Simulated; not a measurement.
Consider the isomerisation: `COC=C(O)O` → `C1OCOCO1`.

Isolated molecules relaxed with PBE0-D4/def2-TZVP; ΔE leaves out vibrations. CCSD(T)/CBS adds triple-zeta CCSD(T) − MP2 to the extrapolated MP2 energy (def2 sets, frozen cores). DFT in def2-TZVPP. B3LYP here is the variant with VWN-RPA as its local correlation; programs differ in this. Each species was taken in one conformer, which may not be the lowest.

```json
{"level": "PBE0-D4", "ΔE (kcal/mol)": "-1.3", "difference from CCSD(T)/CBS": "0.4"}
{"level": "B3LYP-D4", "ΔE (kcal/mol)": "1.4", "difference from CCSD(T)/CBS": "3.1"}
{"level": "ωB97X-V", "ΔE (kcal/mol)": "-4.7", "difference from CCSD(T)/CBS": "-3.0"}
{"level": "B2PLYP", "ΔE (kcal/mol)": "0.2", "difference from CCSD(T)/CBS": "1.9"}
{"level": "PBE", "ΔE (kcal/mol)": "2.3", "difference from CCSD(T)/CBS": "4.0"}
{"level": "PBE0", "ΔE (kcal/mol)": "-0.9", "difference from CCSD(T)/CBS": "0.8"}
{"level": "B3LYP", "ΔE (kcal/mol)": "2.4", "difference from CCSD(T)/CBS": "4.1"}
{"level": "HF/def2-TZVPP", "ΔE (kcal/mol)": "-4.0", "difference from CCSD(T)/CBS": "-2.3"}
{"level": "MP2/def2-TZVPP", "ΔE (kcal/mol)": "-2.1", "difference from CCSD(T)/CBS": "-0.4"}
{"level": "SCS-MP2/def2-TZVPP", "ΔE (kcal/mol)": "-3.0", "difference from CCSD(T)/CBS": "-1.3"}
{"level": "CCSD(T)/def2-TZVPP", "ΔE (kcal/mol)": "-2.9", "difference from CCSD(T)/CBS": "-1.2"}
{"level": "HF/def2-QZVPP", "ΔE (kcal/mol)": "-3.9", "difference from CCSD(T)/CBS": "-2.2"}
{"level": "SCS-MP2/def2-QZVPP", "ΔE (kcal/mol)": "-2.2", "difference from CCSD(T)/CBS": "-0.5"}
{"level": "HF/CBS(def2)", "ΔE (kcal/mol)": "-3.9", "difference from CCSD(T)/CBS": "-2.2"}
{"level": "MP2/CBS(def2)", "ΔE (kcal/mol)": "-0.9", "difference from CCSD(T)/CBS": "0.8"}
{"level": "CCSD/CBS(def2)", "ΔE (kcal/mol)": "-2.1", "difference from CCSD(T)/CBS": "-0.4"}
{"level": "CCSD(T)/CBS", "ΔE (kcal/mol)": "-1.7", "difference from CCSD(T)/CBS": "0"}
```

Largest T1 diagnostic among the species: 0.012.

In def2-TZVPP, CCSD(T) changes the Hartree–Fock value by +1.1 kcal/mol (the triples alone add +0.5 kcal/mol) and MP2 changes it by +1.9 kcal/mol. From PBE to PBE0 (25 % exact exchange), in def2-TZVPP and without D4, ΔE moves by −3.2 kcal/mol. The D4 term adds −1.0 kcal/mol with B3LYP and −0.5 kcal/mol with PBE0; it sums over pairs of atoms, weighted by their polarisabilities, and B3LYP, whose exchange is more repulsive, gets the larger term.

CCSD(T)/CBS has its own doubt, a few kJ/mol and more with outer-core shells, so smaller differences from it don't rank the levels.

Wall-clock times of runs on species here (12 atoms): PBE0-D4/def2-TZVPP single point (2 runs), 2.4 to 4.2 s each on 2 to 4 threads; B3LYP-D4/def2-TZVPP single point (2 runs), 3.9 to 7 s each on 2 to 4 threads; wB97X-V/def2-TZVPP single point (2 runs), 6.5 to 11 s each on 2 to 4 threads; MP2/def2-QZVPP single point (2 runs), 5 to 32 s each on 2 to 4 threads, plus one NVIDIA H100 GPU for one of the runs; PBE0-D4/def2-TZVP relaxation (2 runs), 8.5 to 37 s each on 2 to 4 threads, plus one NVIDIA H100 GPU for one of the runs; CCSD(T)/def2-TZVPP single point (2 runs), 6.5 s to 4.4 min each on 2 to 4 threads, plus one NVIDIA H100 GPU for one of the runs. They ran on AMD EPYC 7R13 or Arm Neoverse V2. The hosts and some GPUs were shared with other jobs. The program was a development build.
